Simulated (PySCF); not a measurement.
# One shape, several levels: doublet [SiO2]+

We compute a comparison of 3 runs (U-wB97M-V/cc-pVTZ, UB2PLYP/cc-pVTZ, UCAM-B3LYP/cc-pVTZ) of doublet [SiO2]+. Input form: a Python script.

Program for the calculation: PySCF 2.14.0.

3 further runs of the same task are left out: 3 set aside as unsound or not needed.

### 1 Starting point

The species is [SiO2]+ (3 atoms), meant as a doublet with charge +1. SMILES of the parent species: `O=[Si]=O`. Geometry: relaxed at PBE0-D4/def2-TZVP. That shape belongs to the parent species and isn't relaxed for this state.

Bond lengths: O1–Si2 1.506 Å, Si2–O3 1.506 Å. Angles: O1–Si2–O3 180.0°.

### 2 A single-point energy at U-wB97M-V/cc-pVTZ (run 1)

The input, input.py:

```python
from pyscf import gto, dft

mol = gto.Mole()
mol.atom = '''
O        0.697730       1.229600       0.518760
Si      -0.000010       0.000000       0.000000
O       -0.697730      -1.229610      -0.518760
'''
mol.charge = 1
mol.basis = 'cc-pvtz'
mol.verbose = 4
mol.spin = 1
mol.max_memory = 1860
mol.build()

mf = dft.UKS(mol)
mf.xc = 'wb97m-v'
mf.conv_tol = 1e-10
mf.nlcgrids.level = 1
mf.grids.level = 5
mf.kernel()
if not mf.converged:
    mf = mf.newton().run(mf.mo_coeff, mf.mo_occ)

e_tot = mf.e_tot
print('E = %.10f Eh' % e_tot)
```

On the command line:

```sh
OMP_NUM_THREADS=1 python input.py
```

Log:

```text
PySCF version 2.14.0

[... 61 lines left out ...]
WARN: beta  nocc = 14  HOMO -0.481441439697333 >= LUMO -0.481441352966356
[... 1 line left out ...]
WARN: HOMO -0.481441352966355 >= LUMO -0.481441352966356
[... 54 lines left out ...]
converged SCF energy = -439.499616917217  <S^2> = 0.80156987  2S+1 = 2.0509216
E = -439.4996169172 Eh
```

It took 62 s on 1 thread of Arm Neoverse V2, shared host; peak memory 0.54 GiB.

### 3 The energy at UB2PLYP/cc-pVTZ (run 2)

The input, calc.py:

```python
from pyscf import gto, dft, mp

mol = gto.M(
    atom='O 0.697730 1.229600 0.518760; Si -0.000010 0.000000 -0.000000; O -0.697730 -1.229610 -0.518760',
    max_memory=1860,
    charge=1,
    basis='cc-pvtz',
    spin=1,
    verbose=3,
)

mf = dft.UKS(mol)
mf.xc = '0.53*HF + 0.47*B88, 0.73*LYP'
mf.conv_tol = 1e-10
mf.grids.level = 5
mf.kernel()
if not mf.converged:
    mf = mf.newton().run(mf.mo_coeff, mf.mo_occ)

pt = mp.MP2(mf, frozen=7).run()
e_tot = mf.e_tot + 0.27 * pt.e_corr
print('PT2 part  %.8f' % (0.27 * pt.e_corr))
print('E = %.10f Eh' % e_tot)
```

On the command line:

```sh
OMP_NUM_THREADS=1 python calc.py
```

Log:

```text
converged SCF energy = -439.171202303849  <S^2> = 0.87097276  2S+1 = 2.11752
E(UMP2) = -439.840929799977  E_corr = -0.669727496128142
E(SCS-UMP2) = -439.814471104961  E_corr = -0.643268801111283
PT2 part  -0.18082642
E = -439.3520287278 Eh
```

Run time: 20 s. Hardware: 1 thread of Arm Neoverse V2, shared host; peak memory 0.49 GiB.

### 4 A single-point energy at UCAM-B3LYP/cc-pVTZ (run 3)

The input, input.py:

```python
from pyscf import gto, dft

molecule = gto.M(
    atom='''
O      0.697730     1.229600     0.518760
Si    -0.000010     0.000000     0.000000
O     -0.697730    -1.229610    -0.518760
''',
    verbose=4,
    charge=1,
    spin=1,
    max_memory=1860,
    basis='cc-pvtz',
)

mf = dft.UKS(molecule, xc='cam-b3lyp')
mf.conv_tol = 1e-10
mf.grids.level = 5
mf.kernel()
if not mf.converged:
    mf = mf.newton().run(mf.mo_coeff, mf.mo_occ)

e_tot = mf.e_tot
print('E = %.10f Eh' % e_tot)
```

On the command line:

```sh
OMP_NUM_THREADS=1 python input.py
```

Log:

```text
PySCF version 2.14.0

[... 51 lines left out ...]
WARN: beta  nocc = 14  HOMO -0.479488793078901 >= LUMO -0.479488689620742
[... 1 line left out ...]
WARN: HOMO -0.479488689620738 >= LUMO -0.479488689620742
[... 54 lines left out ...]
converged SCF energy = -439.509404851355  <S^2> = 0.80424102  2S+1 = 2.0535248
E = -439.5094048514 Eh
```

Run time: 26 s. Hardware: 1 thread of Arm Neoverse V2, shared host; peak memory 0.49 GiB.

### 5 Overview of the runs

| run | level | nlc grid | frozen core orbitals | energy (Eh) | HOMO energy (eV) | LUMO energy (eV) | ⟨S²⟩ | wall time |
| --- | --- | --- | --- | --- | --- | --- | --- | --- |
| 1 | U-wB97M-V/cc-pVTZ | 1 | – | -439.499617 | -19.73 | -13.05 | 0.802 | 62 s |
| 2 | UB2PLYP/cc-pVTZ | – | 7 | -439.352029 | -17.95 | -13.07 | 0.871 | 20 s |
| 3 | UCAM-B3LYP/cc-pVTZ | – | – | -439.509405 | -18.94 | -14.02 | 0.804 | 26 s |

### 6 Outcome

| quantity | value |
| --- | --- |
| run 3: total energy | -439.50940 Eh |
| run 3: HOMO energy (highest over α and β) | -18.94 eV |
| run 3: LUMO energy (lowest over α and β) | -14.02 eV |
| run 3: ⟨S²⟩ | 0.804 |

**Reading.** Totals of different functionals can't be ranked against each other. Spin contamination of the reference: run 2 ⟨S²⟩ = 0.87. All runs together took 1.8 min, the longest 62 s.
